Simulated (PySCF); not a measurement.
# doublet [SF2]+ at 6 levels

We compute a comparison of 6 runs (UHF/STO-3G, UHF/3-21G, UB3LYP/6-31G*, U-wB97M-V/def2-TZVP, U-wB97X/def2-TZVP, UB2PLYP/def2-TZVP) of doublet [SF2]+. 

The results are computed with PySCF 2.14.0.

1 further run of the same task is left out (set aside as unsound or not needed). Runs told in other sessions of the task aren't counted.

### Step 1. The molecule

[SF2]+ has 3 atoms, charge +1, and is taken as a doublet. SMILES of the parent species: `FSF`. The coordinates come from a GFN2-xTB relaxation. That shape belongs to the parent species and isn't relaxed for this state.

Bond lengths: F1–S2 1.632 Å, S2–F3 1.632 Å. Angles: F1–S2–F3 97.2°.

### Step 2. A single-point energy at UHF/STO-3G (run 1)

File job.py:

```python
from pyscf import gto

system = gto.Mole()
system.atom = '''
F      0.859334     2.138263     0.708780
S     -1.184783     0.248915    -0.620473
F      0.325449    -2.387159    -0.088307
'''
system.max_memory = 1860
system.unit = 'bohr'
system.spin = 1
system.basis = 'sto-3g'
system.verbose = 4
system.charge = 1
system.build()

mf = system.UHF()
mf.conv_tol = 1e-10
mf.kernel()
if not mf.converged:
    mf = mf.newton().run(mf.mo_coeff, mf.mo_occ)

e_tot = mf.e_tot
print('E(%s) = %.9f' % ('HF', e_tot))
```

Started as:

```console
$ OMP_NUM_THREADS=1 python job.py
```

The program printed:

```text
PySCF version 2.14.0

[INPUT] num. atoms = 3
[INPUT] num. electrons = 33
[INPUT] charge = 1
[INPUT] spin (= nelec alpha-beta = 2S) = 1
[INPUT] symmetry False subgroup None
[INPUT] Mole.unit = bohr
[INPUT] Symbol           X                Y                Z      unit          X                Y                Z       unit  Magmom
[INPUT]  1 F      0.454739969369   1.131520050553   0.375070223556 AA    0.859334000000   2.138263000000   0.708780000000 Bohr   0.0
[INPUT]  2 S     -0.626960163485   0.131720145456  -0.328340171591 AA   -1.184783000000   0.248915000000  -0.620473000000 Bohr   0.0
[INPUT]  3 F      0.172220194117  -1.263230141643  -0.046730051965 AA    0.325449000000  -2.387159000000  -0.088307000000 Bohr   0.0

nuclear repulsion = 110.880878337812
number of shells = 11
number of NR pGTOs = 57
number of NR cGTOs = 19
basis = sto-3g
ecp = {}

[... 81 lines left out ...]
converged SCF energy = -588.91408390628  <S^2> = 0.79646257  2S+1 = 2.0459351
E(HF) = -588.914083906
```

Run time: 0.88 s. Hardware: 1 thread of Arm Neoverse V1, shared host; peak memory 0.12 GiB.

### Step 3. The energy at UHF/3-21G (run 2)

File calc.py:

```python
from pyscf import gto

system = gto.M(
    atom=[
    ('F', (0.454740, 1.131520, 0.375070)),
    ('S', (-0.626960, 0.131720, -0.328340)),
    ('F', (0.172220, -1.263230, -0.046730)),
],
    charge=1,
    verbose=4,
    max_memory=1860,
    spin=1,
    basis='3-21g',
)

myscf = system.UHF()
myscf.conv_tol = 1e-10
myscf.kernel()
if not myscf.converged:
    myscf = myscf.newton().run(myscf.mo_coeff, myscf.mo_occ)

e_tot = myscf.e_tot
print('E = %.10f Eh' % e_tot)
```

Started as:

```console
$ OMP_NUM_THREADS=1 python calc.py
```

The program printed:

```text
PySCF version 2.14.0

[INPUT] num. atoms = 3
[INPUT] num. electrons = 33
[INPUT] charge = 1
[INPUT] spin (= nelec alpha-beta = 2S) = 1
[INPUT] symmetry False subgroup None
[INPUT] Mole.unit = angstrom
[INPUT] Symbol           X                Y                Z      unit          X                Y                Z       unit  Magmom
[INPUT]  1 F      0.454740000000   1.131520000000   0.375070000000 AA    0.859334057885   2.138262904468   0.708779577541 Bohr   0.0
[INPUT]  2 S     -0.626960000000   0.131720000000  -0.328340000000 AA   -1.184782691057   0.248914725128  -0.620472675740 Bohr   0.0
[INPUT]  3 F      0.172220000000  -1.263230000000  -0.046730000000 AA    0.325448633173  -2.387158732334  -0.088306901801 Bohr   0.0

nuclear repulsion = 110.880898180369
number of shells = 17
number of NR pGTOs = 57
number of NR cGTOs = 31
basis = 3-21g
ecp = {}

[... 81 lines left out ...]
converged SCF energy = -592.90543106456  <S^2> = 0.76295401  2S+1 = 2.0129123
E = -592.9054310646 Eh
```

Run time: 0.89 s. Hardware: 1 thread of Arm Neoverse V1, shared host; peak memory 0.12 GiB.

Runs 3 to 5 aren't shown in full; the table further down has their settings and results.

### Step 4. The energy at UB2PLYP/def2-TZVP (run 6)

File input.py:

```python
from pyscf import gto, dft, mp

mol = gto.M(
    atom='''
F      0.454740     1.131520     0.375070
S     -0.626960     0.131720    -0.328340
F      0.172220    -1.263230    -0.046730
''',
    spin=1,
    verbose=4,
    charge=1,
    basis='def2-tzvp',
    max_memory=1860,
)

calc0 = dft.UKS(mol)
calc0.xc = '0.53*HF + 0.47*B88, 0.73*LYP'
calc0.grids.level = 5
calc0.conv_tol = 1e-10
calc0.kernel()
if not calc0.converged:
    calc0 = calc0.newton().run(calc0.mo_coeff, calc0.mo_occ)

pt = mp.MP2(calc0, frozen=7).run()
energy = calc0.e_tot + 0.27 * pt.e_corr
print('PT2 part  %.8f' % (0.27 * pt.e_corr))
print('E(%s) = %.9f' % ('B2PLYP', energy))
```

Started as:

```console
$ OMP_NUM_THREADS=1 python input.py
```

The program printed:

```text
PySCF version 2.14.0

[INPUT] num. atoms = 3
[INPUT] num. electrons = 33
[INPUT] charge = 1
[INPUT] spin (= nelec alpha-beta = 2S) = 1
[INPUT] symmetry False subgroup None
[INPUT] Mole.unit = angstrom
[INPUT] Symbol           X                Y                Z      unit          X                Y                Z       unit  Magmom
[INPUT]  1 F      0.454740000000   1.131520000000   0.375070000000 AA    0.859334057885   2.138262904468   0.708779577541 Bohr   0.0
[INPUT]  2 S     -0.626960000000   0.131720000000  -0.328340000000 AA   -1.184782691057   0.248914725128  -0.620472675740 Bohr   0.0
[INPUT]  3 F      0.172220000000  -1.263230000000  -0.046730000000 AA    0.325448633173  -2.387158732334  -0.088306901801 Bohr   0.0

nuclear repulsion = 110.880898180369
number of shells = 35
number of NR pGTOs = 155
number of NR cGTOs = 99
basis = def2-tzvp
ecp = {}

[... 36 lines left out ...]
WARN: HOMO -0.235731254054315 >= LUMO -0.235731254054301
[... 54 lines left out ...]
converged SCF energy = -597.100499292061  <S^2> = 0.75992649  2S+1 = 2.009902
[... 1 line left out ...]
******** <class 'pyscf.mp.ump2.UMP2'> ********
nocc = (np.int64(10), np.int64(9)), nmo = (92, 92)
frozen orbitals 7
E(UMP2) = -597.90871106874  E_corr = -0.808211776679057
E(SCS-UMP2) = -597.883634141581  E_corr = -0.78313484951963
E_corr(same-spin) = -0.215445325956043
E_corr(oppo-spin) = -0.592766450723013
PT2 part  -0.21821718
E(B2PLYP) = -597.318716472
```

It took 25 s on 1 thread of Arm Neoverse V1, shared host; peak memory 0.5 GiB.

### Step 5. All runs side by side

| run | level | integration grid | nlc grid | energy (Eh) | HOMO energy (eV) | LUMO energy (eV) | ⟨S²⟩ | wall time |
| --- | --- | --- | --- | --- | --- | --- | --- | --- |
| 1 | UHF/STO-3G | – | – | -588.914084 | -20.05 | -6.51 | 0.796 | 0.88 s |
| 2 | UHF/3-21G | – | – | -592.905431 | -22.35 | -9.43 | 0.763 | 0.89 s |
| 3 | UB3LYP/6-31G* (spherical functions) | 5 | – | -597.418582 | -17.06 | -13.52 | 0.753 | 7.5 s |
| 4 | U-wB97M-V/def2-TZVP | 5 | 1 | -597.480982 | -19.66 | -11.13 | 0.753 | 74 s |
| 5 | U-wB97X/def2-TZVP | 5 | – | -597.494515 | -20.04 | -10.96 | 0.755 | 29 s |
| 6 | UB2PLYP/def2-TZVP | 5 | – | -597.318716 | -19.37 | -11.75 | 0.760 | 25 s |

### Step 6. What came out

| quantity | value |
| --- | --- |
| run 6: total energy | -597.31872 Eh |
| run 6: HOMO energy (SCF part's orbitals) (highest over α and β) | -19.37 eV |
| run 6: LUMO energy (SCF part's orbitals) (lowest over α and β) | -11.75 eV |
| run 6: ⟨S²⟩ | 0.760 |

In words: Totals of different functionals can't be ranked against each other. In run 1 the basis is minimal, so the values are rough. All runs together took 2.3 min, the longest 74 s.
